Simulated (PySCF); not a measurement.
Gas-phase reaction: 3 CHF₂ + C₃H₇ (n-propyl) → 2 CHF₃ + C₄H₈ (isobutene)

Energies from PySCF, thermal terms from the rigid-rotor harmonic-oscillator model, ideal gas at 1 bar. † marks an energy on the PBE0/def2-TZVP geometry and frequencies; other levels use their own. MP2 freezes the core. 6-31G* has spherical d functions here. Open shells (unrestricted): CHF₂ (multiplicity 2), C₃H₇ (n-propyl) (multiplicity 2); the rest are closed-shell singlets. CHF₂: computed as isolated molecules; such fragments, hydroxides, amides, oligomers or adducts are transient or little studied in the gas. MP2 isn't extrapolated to the basis-set limit.

HF/6-31G* gives ΔH°(298 K) = -584 kJ.

What do MP2/def2-SVP†, PBE0/def2-QZVP†, ωB97X-V/def2-TZVP† give?

MP2/def2-SVP†: -798 kJ; PBE0/def2-QZVP†: -722 kJ; ωB97X-V/def2-TZVP†: -755 kJ. For scale, ΔH°(298 K) is -584 kJ at this level, -776 kJ at ωB97M-V/def2-TZVP†, and runs from -864 to -558 kJ over the 19 levels computed († marks an energy on the PBE0/def2-TZVP geometry).
